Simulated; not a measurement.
# CH4FSi: composite energy at a relaxed geometry

Wanted for CH4FSi: a composite energy at a relaxed geometry.

Computed with an electronic-structure code through its Python package. The levels of theory stand in the script.

### Step 1. The structure

Bond lengths: C1–Si2 1.892 Å, Si2–F3 1.630 Å, C1–H4 1.087 Å, C1–H5 1.085 Å, C1–H6 1.089 Å, Si2–H7 1.453 Å. Angles: C1–Si2–F3 106.3°, C1–Si2–H7 117.7°, F3–Si2–H7 102.5°, Si2–C1–H4 111.7°, Si2–C1–H5 111.4°, Si2–C1–H6 110.0°, H4–C1–H5 108.0°, H4–C1–H6 107.6°, H5–C1–H6 108.0°.

The script reads ch4fsi.xyz:

```xyz
7

C    -0.66614    0.40083   -0.31031
Si    0.95524   -0.55339   -0.11366
F     0.64681   -1.76974    0.92613
H    -1.44276   -0.21544   -0.75600
H    -0.53629    1.27905   -0.93439
H    -1.02495    0.72958    0.66445
H     2.06809    0.12912    0.52378
```

### Step 2. Script

The input, ch4fsi.py:

```python
"""A composite energy for CH4FSi: DFT geometry, MP2 basis limit, coupled-cluster correction."""

import dft as az
import numpy as np


def main() -> None:
    system = az.Crystal.molecule_from_extxyz("ch4fsi.xyz")

    base = (
        system.calculation()
        .basis(gaussian="def2-SVP")
        .functional("b3lyp")
        .spin("collinear", total=1)
        .scf(lower_state_search="light")
    )
    symbols = [site.symbol for site in system.cartesian_sites]
    start = np.array([site.position_ang for site in system.cartesian_sites], dtype=float)
    summary = base.relax(force_tolerance=0.01).run().report
    end = np.array(summary["positions_ang"])
    print("final positions (A) and the move of each atom")
    for symbol, xyz, old in zip(symbols, end, start):
        print(f"{symbol:2s} {xyz[0]:10.5f} {xyz[1]:10.5f} {xyz[2]:10.5f}   {np.linalg.norm(xyz - old):7.4f}")

    minimum = az.Crystal.molecule()
    for symbol, place in zip(symbols, end):
        minimum = minimum.atom(symbol, place.tolist())
    at_minimum = minimum.calculation().spin("collinear", total=1)
    # MP2 extrapolated to the basis limit, plus the small-basis difference CCSD(T) - MP2
    level = lambda method, basis: at_minimum.basis(gaussian=basis).correlation(method).run().report
    small, large, cluster = level("mp2", "cc-pVDZ"), level("mp2", "cc-pVTZ"), level("ccsd_t", "cc-pVDZ")
    corr = lambda each: (each["free_energy_ev"] - each["reference_energy_ev"]) / 27.211386246
    mp2_limit = (27 * corr(large) - 8 * corr(small)) / 19
    pieces = {"HF / cc-pVTZ": large["reference_energy_ev"] / 27.211386246, "MP2 correlation, DZ-TZ limit": mp2_limit, "CCSD(T) - MP2 / cc-pVDZ": corr(cluster) - corr(small)}
    for name, value in pieces.items():
        print(f"{name:32s} {value:14.6f} Ha")
    print(f"{'sum':32s} {sum(pieces.values()):14.6f} Ha")
    print("T1 diagnostic", round(cluster["correlation"]["coupled_cluster"]["t1_diagnostic"], 4))


if __name__ == "__main__":
    main()
```

### Step 3. Running it

Launch:

```sh
$ python ch4fsi.py
```

Log:

```text
final positions (A) and the move of each atom
C    -0.65524    0.39463   -0.30319    0.0144
Si    0.93266   -0.59707   -0.10821    0.0495
F     0.64345   -1.84580    0.91395    0.0771
H    -1.45962   -0.21027   -0.74958    0.0188
H    -0.48047    1.27048   -0.94899    0.0583
H    -0.99747    0.75160    0.68407    0.0403
H     2.01669    0.23644    0.51195    0.1196
HF / cc-pVTZ                        -428.663550 Ha
MP2 correlation, DZ-TZ limit          -0.583854 Ha
CCSD(T) - MP2 / cc-pVDZ               -0.041877 Ha
sum                                 -429.289280 Ha
T1 diagnostic 0.0128
```

It took 29 s on 1 thread of Arm Neoverse V1, shared host; peak memory 0.34 GiB.

### Step 4. The relaxation of run 0, step by step

Step by step:

```csv
step,E - E(step 1) (eV),largest force component (eV/Å)
1,0.0000,0.7452
2,-0.0645,0.1726
3,-0.0695,0.0696
4,-0.0700,0.0468
5,-0.0703,0.0116
6,-0.0703,0.0071
```

Step 1 is the start.

Before: Bond lengths: C1–Si2 1.892 Å, Si2–F3 1.630 Å, C1–H4 1.087 Å, C1–H5 1.085 Å, C1–H6 1.089 Å, Si2–H7 1.453 Å. Angles: C1–Si2–F3 106.3°, C1–Si2–H7 117.7°, F3–Si2–H7 102.5°, Si2–C1–H4 111.7°, Si2–C1–H5 111.4°, Si2–C1–H6 110.0°, H4–C1–H5 108.0°, H4–C1–H6 107.6°, H5–C1–H6 108.0°.

After: Bond lengths: C1–Si2 1.882 Å, Si2–F3 1.639 Å, C1–H4 1.101 Å, C1–H5 1.102 Å, C1–H6 1.104 Å, Si2–H7 1.501 Å. Angles: C1–Si2–F3 108.5°, C1–Si2–H7 111.1°, F3–Si2–H7 107.0°, Si2–C1–H4 111.6°, Si2–C1–H5 110.2°, Si2–C1–H6 109.8°, H4–C1–H5 108.4°, H4–C1–H6 108.3°, H5–C1–H6 108.4°.

Run 0 is this relaxation; the runs after it count from 1.

### Step 5. The runs side by side

From the records of these 3 runs:

```csv
run,basis,method,energy (eV),<S²>,iterations in all,CPU time (s)
1,cc-pVDZ,mp2,-11673.8566,0.75,16,0.69
2,cc-pVTZ,mp2,-11679.0570,0.75,12,3.5
3,cc-pVDZ,ccsd_t,-11674.9961,0.75,24,5.5
```

### Step 6. What came out

```
        quantity           value
   T1 diagnostic          0.0128
composite energy  -429.289280 Ha
   runs compared               3
```

**Reading.** The dearest, run 3, took some 8 times as long as run 1. A T1 diagnostic under about 0.02 supports a single-reference treatment, as here. Run 0: After 5 moves the largest shift is 0.120 Å, of atom 7 (H). Notes:
- The sum leaves out core correlation, relativity, the Hartree-Fock basis error and zero-point energy; a DZ-TZ extrapolation is rough.
- The species is open-shell (spin multiplicity 2).
- b3lyp holds the VWN-RPA fit, as in Gaussian; the form of ORCA and Turbomole is b3lyp5.
- Inner cores stay frozen, so this is valence correlation.
- For Al to Cl the sets with a tight d function, cc-pV(X+d)Z, are usual.
- An extrapolation from small basis sets is rough.
